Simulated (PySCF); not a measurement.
# One shape, several levels: [CHO2]− (formate(1-))

Aim: a comparison of 6 runs (HF/STO-3G, B3LYP/cc-pVTZ, PBE/cc-pVTZ, r2SCAN/cc-pVTZ, wB97M-V/cc-pVTZ, SCS-MP2/cc-pVTZ) of [CHO2]− (formate(1-)). The job is set up through a Python script.

Program for the calculation: PySCF 2.14.0.

2 further runs of the same task are left out: 2 set aside as unsound or not needed.

## Step 1: Starting point

[CHO2]− has 4 atoms, charge -1, and is taken as a singlet. As SMILES, `O=C[O-]`. The shape is that of a PBE0-D4/def2-TZVPD optimisation.

Bond lengths: O1–C2 1.246 Å, C2–O3 1.246 Å, C2–H4 1.139 Å. Angles: O1–C2–O3 130.4°, O1–C2–H4 114.8°, O3–C2–H4 114.8°.

## Step 2: The energy at HF/STO-3G (run 1)

start.xyz

```xyz
4

O     -1.183780     0.021190     0.418310
C     -0.008510    -0.020630     0.007780
O      0.790720    -0.973690    -0.058790
H      0.401570     0.973130    -0.367300
```

calc.py

```python
from pyscf import gto

mol = gto.M(
    atom='start.xyz',
    max_memory=1860,
    basis='sto-3g',
    verbose=3,
    charge=-1,
)

mf = mol.RHF()
mf.conv_tol = 1e-10
mf.kernel()
if not mf.converged:
    mf = mf.newton().run(mf.mo_coeff, mf.mo_occ)

e_tot = mf.e_tot
print('E(%s) = %.9f' % ('HF', e_tot))
```

Launch:

```console
$ OMP_NUM_THREADS=1 python calc.py
```

What it wrote:

```text
converged SCF energy = -185.454696223279
E(HF) = -185.454696223
```

Wall time 0.68 s (1 thread of Arm Neoverse V2, shared host); peak memory 0.12 GiB.

## Step 3: The energy at B3LYP/cc-pVTZ (run 2)

start.xyz is that of step 2.

job.py

```python
from pyscf import gto, dft

mol = gto.M(
    atom='start.xyz',
    charge=-1,
    verbose=3,
    basis='cc-pvtz',
    max_memory=1860,
)

mf = dft.RKS(mol, xc='b3lyp')
mf.grids.level = 5
mf.conv_tol = 1e-10
mf.kernel()
if not mf.converged:
    mf = mf.newton().run(mf.mo_coeff, mf.mo_occ)

etot = mf.e_tot
print(f'total energy: {etot:.8f} hartree')
```

Launch:

```console
$ OMP_NUM_THREADS=1 python job.py
```

What it wrote:

```text
converged SCF energy = -189.272017307245
total energy: -189.27201731 hartree
```

Run time: 14 s. Hardware: 1 thread of Arm Neoverse V2, shared host; peak memory 0.51 GiB.

## Step 4: A single-point energy at PBE/cc-pVTZ (run 3)

run.py

```python
from pyscf import gto, dft

molecule = gto.Mole()
molecule.atom = 'O -1.183780 0.021190 0.418310; C -0.008510 -0.020630 0.007780; O 0.790720 -0.973690 -0.058790; H 0.401570 0.973130 -0.367300'
molecule.max_memory = 1860
molecule.basis = 'cc-pvtz'
molecule.verbose = 3
molecule.spin = 0
molecule.charge = -1
molecule.build()

calc0 = dft.RKS(molecule)
calc0.xc = 'pbe'
calc0.conv_tol = 1e-10
calc0.grids.level = 5
calc0.kernel()
if not calc0.converged:
    calc0 = calc0.newton().run(calc0.mo_coeff, calc0.mo_occ)

etot = calc0.e_tot
print('Final energy', etot)
```

Launch:

```console
$ OMP_NUM_THREADS=1 python run.py
```

What it wrote:

```text
converged SCF energy = -189.069716208007
Final energy -189.06971620800743
```

Wall time 12 s (1 thread of Arm Neoverse V2, shared host); peak memory 0.51 GiB.

Runs 4 to 5 aren't shown in full; the table further down has their settings and results.

## Step 5: The energy at SCS-MP2/cc-pVTZ (run 6)

run.py

```python
from pyscf import gto, scf, mp

system = gto.M(
    atom='''
O     -2.237020     0.040043     0.790491
C     -0.016082    -0.038985     0.014702
O      1.494244    -1.840007    -0.111097
H      0.758857     1.838949    -0.694096
''',
    max_memory=1860,
    verbose=3,
    charge=-1,
    unit='bohr',
    basis='cc-pvtz',
)

mf = scf.RHF(system)
mf.conv_tol = 1e-10
mf.kernel()
if not mf.converged:
    mf = mf.newton().run(mf.mo_coeff, mf.mo_occ)

pt = mp.MP2(mf, frozen=3).run()
etot = mf.e_tot + 1.2 * pt.e_corr_os + pt.e_corr_ss / 3
print('E(%s) = %.9f' % ('SCS-MP2', etot))
```

Launch:

```console
$ OMP_NUM_THREADS=1 python run.py
```

What it wrote:

```text
converged SCF energy = -188.26374209466
E(RMP2) = -188.900362118009  E_corr = -0.636620023349615
E(SCS-RMP2) = -188.882788399799  E_corr = -0.6190463051397
E(SCS-MP2) = -188.882788400
```

Run time: 2.4 s. Hardware: 1 thread of Arm Neoverse V2, shared host; peak memory 0.27 GiB.

## Step 6: All runs side by side

```tsv
run	level	integration grid	nlc grid	energy (Eh)	HOMO energy (eV)	LUMO energy (eV)	HOMO–LUMO gap (eV)	wall time
1	HF/STO-3G	–	–	-185.454696	2.36	18.77	16.41	0.68 s
2	B3LYP/cc-pVTZ	5	–	-189.272017	-0.42	7.20	7.62	14 s
3	PBE/cc-pVTZ	5	–	-189.069716	0.96	6.66	5.71	12 s
4	r2SCAN/cc-pVTZ	5	–	-189.175236	0.62	6.90	6.29	28 s
5	wB97M-V/cc-pVTZ	5	1	-189.211308	-3.04	9.12	12.16	48 s
6	SCS-MP2/cc-pVTZ	–	–	-188.882788	-4.74	9.91	14.65	2.4 s
```

## Step 7: Results

```
                                                    quantity          value
                                         run 6: total energy  -188.88279 Eh
                  run 6: HOMO energy (Hartree–Fock orbitals)       -4.74 eV
                  run 6: LUMO energy (Hartree–Fock orbitals)        9.91 eV
run 6: HOMO–LUMO gap (to an unbound level, set by the basis)       14.65 eV
          run 6: correlation energy (3 core orbitals frozen)     -619.0 mEh
```

In words: Over runs 1, 2, 3, 4, 5 the HOMO–LUMO gap runs from 5.71 eV (PBE/cc-pVTZ) to 16.41 eV (HF/STO-3G). The two ends differ in method and basis. The empty levels of an anion lie above zero and hang on the basis. Totals of different functionals can't be ranked against each other. In run 1 the basis is minimal, so the values are rough. All runs together took 1.7 min, the longest 48 s.
